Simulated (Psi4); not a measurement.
# BNH3Cl (SMILES NBCl): wB97M-V/aug-cc-pVDZ

Aim: the vertical singlet–triplet gap of BNH3Cl at wB97M-V/aug-cc-pVDZ, from 2 runs. 

The results are computed with Psi4 1.11.

## (1) The structure to begin with

BNH3Cl: 6 atoms, total charge 0, spin state singlet. SMILES: `NBCl`. Geometry: relaxed at PBE0-D4/def2-TZVP.

Bond lengths: N1–B2 1.383 Å, B2–Cl3 1.768 Å, N1–H4 1.005 Å, N1–H5 1.006 Å, B2–H6 1.191 Å. Angles: N1–B2–Cl3 119.7°, N1–B2–H6 121.5°, Cl3–B2–H6 118.8°, B2–N1–H4 122.2°, B2–N1–H5 123.2°, H4–N1–H5 114.7°.

## (2) A single-point energy at wB97M-V/aug-cc-pVDZ

Input file bclh3n.inp:

```
memory 2200 mb

molecule mol {
  0 1
  N
  B 1 1.382693
  Cl 2 1.767892 1 119.71538
  H 1 1.005162 2 122.18092 3 179.98562
  H 1 1.006328 4 114.654 2 -179.99702
  H 2 1.190998 1 121.49681 4 -0.00695
  symmetry c1
}

set {
  basis aug-cc-pVDZ
  puream true
  e_convergence 1e-09
  d_convergence 1e-08
  scf_type pk
  dft_radial_points 99
  dft_spherical_points 590
}

energy("wb97m-v")
```

Run with:

```console
$ psi4 -i bclh3n.inp -o bclh3n.out -n 1
```

bclh3n.out:

```text
[...]
  Running in c1 symmetry.
[...]
  Nuclear repulsion =   85.398168552901993
[...]
  Multiplicity = 1
[...]
  Nalpha       = 16
  Nbeta        = 16
[...]
    Number of basis functions: 100
[...]
   @RKS iter   1:  -541.46906381010228   -4.15625e-01   6.41101e-03 ADIIS/DIIS
[...]
   @RKS iter  11:  -541.65075896898543   -1.31877e-11   9.12599e-09 DIIS
[...]
    Orbital Energies [Eh]
    ---------------------
    Doubly Occupied:
       1A   -101.869387     2A    -14.535576     3A     -9.636089
       4A     -7.338136     5A     -7.333366     6A     -7.332187
       7A     -6.953636     8A     -1.019342     9A     -0.942846
      10A     -0.651991    11A     -0.638679    12A     -0.537076
      13A     -0.469490    14A     -0.459264    15A     -0.402268
      16A     -0.395691
[...]
  @RKS Final Energy:  -541.65075896898543
   => Energetics <=
    Nuclear Repulsion Energy =             85.3981685529019927
    One-Electron Energy =                -914.1790699849186694
    Two-Electron Energy =                 317.2686996024265227
    DFT Exchange-Correlation Energy =     -30.2695487523781033
    Empirical Dispersion Energy =           0.0000000000000000
    VV10 Nonlocal Energy =                  0.1309916129828635
    Total Energy =                       -541.6507589689854285
[...]
 Multipole Moments:
 ------------------------------------------------------------------------------------
     Multipole            Electronic (a.u.)      Nuclear  (a.u.)        Total (a.u.)
 ------------------------------------------------------------------------------------
 L = 1.  Multiply by 2.5417464519 to convert [e a0] to [Debye]
 Dipole X            :          0.0001202           -0.0000795            0.0000406
 Dipole Y            :         -2.7180994            3.1514198            0.4333204
 Dipole Z            :          2.9756600           -3.9451271           -0.9694671
 Magnitude           :                                                    1.0619007
[...]
```

It took 67 s on 1 thread of AMD EPYC 9R45 (Zen 5), shared host; peak memory 1.4 GiB.

## (3) The triplet, same level

Input file bclh3n.inp:

```
memory 2.2 GB

molecule mol {
  0 3
  N
  B 1 1.382693
  Cl 2 1.767892 1 119.71538
  H 1 1.005162 2 122.18092 3 179.98562
  H 1 1.006328 4 114.654 2 -179.99702
  H 2 1.190998 1 121.49681 4 -0.00695
  symmetry c1
}

set {
  basis                aug-cc-pVDZ
  reference            uks
  puream               true
  e_convergence        1e-09
  d_convergence        1e-08
  scf_type             pk
  dft_radial_points    99
  dft_spherical_points 590
  maxiter              100
}

result, w = energy("wb97m-v", return_wfn=True)
```

Run with:

```console
$ psi4 -n 1 bclh3n.inp bclh3n.out
```

bclh3n.out:

```text
[...]
  Running in c1 symmetry.
[...]
  Nuclear repulsion =   85.398168552901993
[...]
  Multiplicity = 3
[...]
  Nalpha       = 17
  Nbeta        = 15
[...]
    Number of basis functions: 100
[...]
   @UKS iter   1:  -541.08940459983978   -3.59657e-02   7.72309e-03 DIIS/ADIIS
[...]
   @UKS iter  23:  -541.38503633106279   -1.75078e-11   4.42451e-09 DIIS
[...]
   @S^2 Observed:                2.004903248E+00
[...]
    Orbital Energies [Eh]
    ---------------------
    Alpha Occupied:
       1A   -101.965209     2A    -14.500441     3A     -9.726904
       4A     -7.436319     5A     -7.424755     6A     -7.420493
       7A     -6.911470     8A     -1.025677     9A     -0.980732
      10A     -0.657235    11A     -0.621526    12A     -0.566075
      13A     -0.513606    14A     -0.502340    15A     -0.477957
      16A     -0.401355    17A     -0.149476
    Alpha Virtual:
      18A      0.015534    19A      0.028834    20A      0.031752
      21A      0.047221    22A      0.056913    23A      0.072103
      24A      0.086502    25A      0.118474    26A      0.124493
[...]
  @UKS Final Energy:  -541.38503633106279
   => Energetics <=
    Nuclear Repulsion Energy =             85.3981685529019927
    One-Electron Energy =                -913.0352722981141369
    Two-Electron Energy =                 316.3439768133182497
    DFT Exchange-Correlation Energy =     -30.2224584470756312
    Empirical Dispersion Energy =           0.0000000000000000
    VV10 Nonlocal Energy =                  0.1305490479067501
    Total Energy =                       -541.3850363310627927
  UHF NO Occupations:
  HONO-2 :   15  A 1.9984891
  HONO-1 :   16  A 1.0000000
[...]
 Multipole Moments:
 ------------------------------------------------------------------------------------
     Multipole            Electronic (a.u.)      Nuclear  (a.u.)        Total (a.u.)
 ------------------------------------------------------------------------------------
 L = 1.  Multiply by 2.5417464519 to convert [e a0] to [Debye]
 Dipole X            :         -0.0000723           -0.0000795           -0.0001518
 Dipole Y            :         -3.5190420            3.1514198           -0.3676222
 Dipole Z            :          3.6640588           -3.9451271           -0.2810683
 Magnitude           :                                                    0.4627586
[...]
```

It took 2.8 min on 1 thread of AMD EPYC 9R45 (Zen 5), shared host; peak memory 1.4 GiB.

## (4) What came out

Level: wB97M-V/aug-cc-pVDZ.

```
                                        quantity          value
                           singlet: total energy  -541.65076 Eh
                          singlet: dipole moment         2.70 D
                            singlet: HOMO energy      -10.77 eV
                            singlet: LUMO energy        0.31 eV
                          singlet: HOMO–LUMO gap       11.08 eV
                           triplet: total energy  -541.38504 Eh
                          triplet: dipole moment         1.18 D
     triplet: HOMO energy (highest over α and β)       -4.07 eV
                                   triplet: ⟨S²⟩          2.005
vertical energy of the triplet above the singlet       7.231 eV
```

**Reading.** At this shape the triplet lies 7.23 eV (167 kcal/mol) above the singlet.
